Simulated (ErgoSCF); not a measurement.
**C3H8O (1-propanol): a chain of runs**

Wanted: a single-point energy (HF/6-31G*), then a single-point energy (HF/6-31G*), then a single-point energy (HF/6-31G*) of C3H8O (1-propanol). 

The calculation is run with ErgoSCF 3.8.

### Step 1. The structure to begin with

C3H8O has 12 atoms, charge 0, and is taken as a singlet. SMILES: `CCCO`. Geometry: relaxed at PBE0-D4/def2-TZVP.

Bond lengths: C1–C2 1.519 Å, C2–C3 1.516 Å, C3–O4 1.412 Å, C1–H5 1.094 Å, C1–H6 1.092 Å, C1–H7 1.093 Å, C2–H8 1.097 Å, C2–H9 1.094 Å, C3–H10 1.101 Å, C3–H11 1.094 Å, O4–H12 0.961 Å. Some angles: C1–C2–C3 112.3°, C2–C3–O4 113.3°, C1–C2–H8 109.7°, C1–C2–H9 110.5°, C3–C2–H8 109.0°, C3–C2–H9 108.6°, C2–C1–H5 111.3°, C2–C1–H6 111.4°, C2–C1–H7 111.1°, C2–C3–H10 109.8°.

### Step 2. A single-point energy at HF/6-31G(d) (spherical functions, fmm 1) (run 1)

The input, input.ego:

```
set_nthreads(8)
scf.max_number_of_iterations = 100
J_K.use_fmm = 1
tmpdir = "."
basis = "6-31G*"
scf.output_mulliken_pop = 1
scf.use_diagonalization = 1
molecule_inline Angstrom
C       -0.969100       1.139200      -0.250500
C       -0.161900       0.113800       0.526800
C        0.802100      -0.651000      -0.358500
O        1.602700      -1.571400       0.351900
H       -1.556100       0.666100      -1.042600
H       -1.662800       1.676100       0.399200
H       -0.316500       1.879500      -0.721400
H       -0.839700      -0.597900       1.015100
H        0.408200       0.599300       1.325000
H        0.247500      -1.152600      -1.166000
H        1.500700       0.042600      -0.835000
H        1.022000      -2.198800       0.790000
EOF
run "HF"
```

The basis set 6-31G* is read from a file made from the Basis Set Exchange's data (not shown).

Started as:

```sh
ergo < input.ego
```

Standard output:

```text
INMA ERGO version 3.8
[... 32 lines left out ...]
INSC nuclearEnergy, energy_2el, energy = 130.787040, 233.989311, -183.989380
[... 30 lines left out ...]
INSC nuclearEnergy, energy_2el, energy = 130.787040, 198.144676, -193.088165
[... 29 lines left out ...]
INSC nuclearEnergy, energy_2el, energy = 130.787040, 197.209835, -193.108236
[... 27 lines left out ...]
INSC nuclearEnergy, energy_2el, energy = 130.787040, 197.194918, -193.108242
[... 23 lines left out ...]
RESC CONVERGED after  17 iterations.
[... 4 lines left out ...]
INSC SCF: dipole_moment_z [atomic units] =       0.01938579
[... 13 lines left out ...]
INSC Sum of Mulliken atomic charges:       0.0000000
```

It took 15 s on 8 threads of Arm Neoverse N1, host not shared; peak memory 0.27 GiB.

### Step 3. A single-point energy at HF/6-31G(d) (spherical functions, fmm 0) (run 2)

Changes to input.ego since step 2:

```diff
@@ -2,3 +2,3 @@
 scf.max_number_of_iterations = 100
-J_K.use_fmm = 1
+J_K.use_fmm = 0
 tmpdir = "."
```

The basis set 6-31G* is read from a file made from the Basis Set Exchange's data (not shown).

Started as:

```sh
ergo < input.ego
```

Standard output:

```text
INMA ERGO version 3.8
[... 32 lines left out ...]
INSC nuclearEnergy, energy_2el, energy = 130.787040, 233.989311, -183.989380
[... 30 lines left out ...]
INSC nuclearEnergy, energy_2el, energy = 130.787040, 198.144676, -193.088165
[... 29 lines left out ...]
INSC nuclearEnergy, energy_2el, energy = 130.787040, 197.209835, -193.108236
[... 27 lines left out ...]
INSC nuclearEnergy, energy_2el, energy = 130.787040, 197.194918, -193.108242
[... 23 lines left out ...]
RESC CONVERGED after  17 iterations.
[... 4 lines left out ...]
INSC SCF: dipole_moment_z [atomic units] =       0.01938579
[... 13 lines left out ...]
INSC Sum of Mulliken atomic charges:       0.0000000
```

Run time: 20 s. Hardware: 8 threads of Arm Neoverse N1, host not shared; peak memory 0.27 GiB.

### Step 4. The energy at HF/6-31G(d) (spherical functions, naive fock 1) (run 3)

Changes to input.ego since step 3:

```diff
@@ -2,3 +2,3 @@
 scf.max_number_of_iterations = 100
-J_K.use_fmm = 0
+J_K.use_naive_fockmat_constr = 1
 tmpdir = "."
```

The basis set 6-31G* is read from a file made from the Basis Set Exchange's data (not shown).

Started as:

```sh
ergo < input.ego
```

Standard output:

```text
INMA ERGO version 3.8
INMA  max_number_of_iterations := 100
INMA  use_naive_fockmat_constr := 1
INMA  basis := 6-31G*
INMA Basis really set to 6-31G*
INMA  output_mulliken_pop := 1
INMA  use_diagonalization := 1
INMA C (charge=6.0) -1.831334 2.152776 -0.473376
INMA C (charge=6.0) -0.305947 0.215051 0.995508
INMA C (charge=6.0) 1.515749 -1.230212 -0.677467
INMA O (charge=8.0) 3.028664 -2.969516 0.664995
INMA H (charge=1.0) -2.940603 1.258747 -1.970228
INMA H (charge=1.0) -3.142237 3.167370 0.754379
INMA H (charge=1.0) -0.598098 3.551740 -1.363248
INMA H (charge=1.0) -1.586803 -1.129867 1.918261
INMA H (charge=1.0) 0.771386 1.132513 2.503887
INMA H (charge=1.0) 0.467707 -2.178098 -2.203421
INMA H (charge=1.0) 2.835912 0.080502 -1.577921
INMA H (charge=1.0) 1.931300 -4.155130 1.492884
INMA running HF
INMA Running HF
INSC SCF_general constructor, number of basis functions: 72
INSC Min internuclear distance:      1.81529 a.u.  =      0.96061 Angstrom
INSC Max internuclear distance:      8.93897 a.u.  =      4.73030 Angstrom
INSC Euclidean norm of overlap matrix =          5.29568693406  (acc 1.49e-08)
INSC Euclidean norm of invCholFactor after truncation =         13.80848726582
INSC Beginning of SCF cycle 1
```

Wall time 2.1 min (8 threads of Arm Neoverse N1, host not shared).

Time ran out before the run finished.

### Step 5. Summary of results

| quantity | value |
| --- | --- |
| run 1, HF/6-31G*: total energy | -193.10824 Eh |
| run 1, HF/6-31G*: dipole moment | 1.90 D |
| run 3, HF/6-31G* | no result (timeout) |

**Reading.** Mulliken charges (run 1, HF/6-31G*) run from -0.78 on O4 to +0.44 on H12. 1 of the 3 runs gave no usable result.
